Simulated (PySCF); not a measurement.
**One shape, several levels: CH5Al (SMILES [H][Al]([H])[CH3])**

We compute a comparison of 6 runs (B3LYP/STO-3G, M06-2X/STO-3G, r2SCAN/STO-3G, CCSDT(Q)/STO-3G, CCSDTQ/STO-3G, CCSD(T)/STO-3G) of CH5Al. The job is set up through a Python script.

The calculation is run with PySCF 2.14.0.

5 further runs of the same task are left out: 5 set aside as unsound or not needed.

**1. Starting point**

CH5Al: 7 atoms, total charge 0, spin state singlet. As SMILES, `[H][Al]([H])[CH3]`. The C4–H6 distance was set to 2.415 Å, away from the relaxed value. At this shape a bond of the SMILES string is far longer than usual.

Bond lengths: Al1–C4 1.985 Å, Al1–H2 1.551 Å, Al1–H3 1.551 Å, C4–H5 1.097 Å, C4–H7 1.098 Å. Angles: Al1–C4–H5 113.2°, Al1–C4–H7 112.2°, H2–Al1–C4 123.8°, H3–Al1–C4 123.7°, H5–C4–H7 105.9°, H2–Al1–H3 112.5°.

**2. A single-point energy at B3LYP/STO-3G (run 1)**

File run.py:

```python
from pyscf import gto, dft

molecule = gto.M(
    atom='''
Al     1.747171     0.800880    -0.496737
H      3.294541     0.905630    -0.454427
H      1.057851     2.190510    -0.526717
C      0.758131    -0.919640    -0.496647
H      0.636321    -1.348940    -1.498997
H     -1.469240    -0.690290     0.408830
H      1.264821    -1.688740     0.101303
''',
    verbose=3,
    charge=0,
    basis='sto-3g',
    max_memory=1860,
    spin=0,
)

mf = dft.RKS(molecule)
mf.xc = 'b3lyp'
mf.conv_tol = 1e-10
mf.grids.level = 5
mf.kernel()
if not mf.converged:
    mf = mf.newton().run(mf.mo_coeff, mf.mo_occ)

e_tot = mf.e_tot
print('E = %.10f Eh' % e_tot)
```

On the command line:

```
OMP_NUM_THREADS=1 python run.py
```

Log:

```text
converged SCF energy = -279.90071349191
E = -279.9007134919 Eh
```

It took 4.2 s on 1 thread of Intel Xeon Platinum 8488C (Sapphire Rapids), shared host; peak memory 0.2 GiB.

**3. A single-point energy at M06-2X/STO-3G (run 2)**

File input.py:

```python
from pyscf import gto, dft

molecule = gto.M(
    atom=[
    ('Al', (1.747171, 0.800880, -0.496737)),
    ('H', (3.294541, 0.905630, -0.454427)),
    ('H', (1.057851, 2.190510, -0.526717)),
    ('C', (0.758131, -0.919640, -0.496647)),
    ('H', (0.636321, -1.348940, -1.498997)),
    ('H', (-1.469240, -0.690290, 0.408830)),
    ('H', (1.264821, -1.688740, 0.101303)),
],
    spin=0,
    basis='sto-3g',
    verbose=4,
    max_memory=1860,
    charge=0,
)

mf = dft.RKS(molecule, xc='m06-2x')
mf.conv_tol = 1e-10
mf.grids.level = 5
mf.kernel()
if not mf.converged:
    mf = mf.newton().run(mf.mo_coeff, mf.mo_occ)

e_final = mf.e_tot
print('E = %.10f Eh' % e_final)
```

On the command line:

```
OMP_NUM_THREADS=1 python input.py
```

Log:

```text
PySCF version 2.14.0

[... 76 lines left out ...]
converged SCF energy = -279.862756145468
E = -279.8627561455 Eh
```

It took 4.5 s on 1 thread of Intel Xeon Platinum 8488C (Sapphire Rapids), shared host; peak memory 0.2 GiB.

Runs 3 to 5 aren't shown in full; the table further down has their settings and results.

**4. The energy at CCSD(T)/STO-3G (run 6)**

File input.xyz:

```xyz
7
CH5Al
Al     1.747171     0.800880    -0.496737
H      3.294541     0.905630    -0.454427
H      1.057851     2.190510    -0.526717
C      0.758131    -0.919640    -0.496647
H      0.636321    -1.348940    -1.498997
H     -1.469240    -0.690290     0.408830
H      1.264821    -1.688740     0.101303
```

File run.py:

```python
from pyscf import gto, scf, cc

mol = gto.Mole()
mol.atom = 'input.xyz'
mol.charge = 0
mol.basis = 'sto-3g'
mol.max_memory = 1860
mol.verbose = 3
mol.build()

calc0 = scf.RHF(mol)
calc0.conv_tol = 1e-10
calc0.kernel()
if not calc0.converged:
    calc0 = calc0.newton().run(calc0.mo_coeff, calc0.mo_occ)

mycc = cc.CCSD(calc0, frozen=6)
mycc.kernel()
e_t = mycc.ccsd_t()
e_final = mycc.e_tot + e_t
print('E = %.10f Eh' % e_final)
```

On the command line:

```
OMP_NUM_THREADS=1 python run.py
```

Log:

```text
converged SCF energy = -278.997580617479
E(CCSD) = -279.244676968348  E_corr = -0.2470963508693317
CCSD(T) correction = -0.00461561047083179
E = -279.2492925788 Eh
```

Run time: 0.67 s. Hardware: 1 thread of Intel Xeon Platinum 8488C (Sapphire Rapids), shared host; peak memory 0.1 GiB.

**5. The series**

```tsv
run	level	integration grid	frozen core orbitals	energy (Eh)	dipole moment (D) of the reference	HOMO energy (eV)	LUMO energy (eV)	wall time
1	B3LYP/STO-3G	5	–	-279.900713	1.36	-3.77	-0.03	4.2 s
2	M06-2X/STO-3G	5	–	-279.862756	1.28	-4.75	1.24	4.5 s
3	r2SCAN/STO-3G	5	–	-279.832964	1.36	-3.21	-0.67	7.8 s
4	CCSDT(Q)/STO-3G	–	6	-279.248916	1.88	-5.27	4.07	1.5 s
5	CCSDTQ/STO-3G	–	6	-279.248805	1.88	-5.27	4.07	48 s
6	CCSD(T)/STO-3G	–	6	-279.249293	1.88	-5.27	4.07	0.67 s
```

**6. Results**

| quantity | value |
| --- | --- |
| run 6: total energy | -279.24929 Eh |
| run 6: dipole moment (Hartree–Fock density) | 1.88 D |
| run 6: HOMO energy (Hartree–Fock orbitals) | -5.27 eV |
| run 6: LUMO energy (Hartree–Fock orbitals) | 4.07 eV |
| run 6: HOMO–LUMO gap (Hartree–Fock orbitals) | 9.34 eV |
| run 6: correlation energy (6 core orbitals frozen) | -251.7 mEh |
| run 6: (T) correction | -4.62 mEh |
| run 6: T1 diagnostic | 0.028 |

In words: Over runs 1, 2, 3 the dipole moment (its size) runs from 1.28 D (M06-2X/STO-3G) to 1.36 D (r2SCAN/STO-3G). Over runs 1, 2, 3 the HOMO–LUMO gap runs from 2.53 eV (r2SCAN/STO-3G) to 5.99 eV (M06-2X/STO-3G). Totals of different functionals can't be ranked against each other. In runs 1, 2, 3, 4, 5, 6 the basis is minimal, so the values are rough. All runs together took 67 s, the longest 48 s.
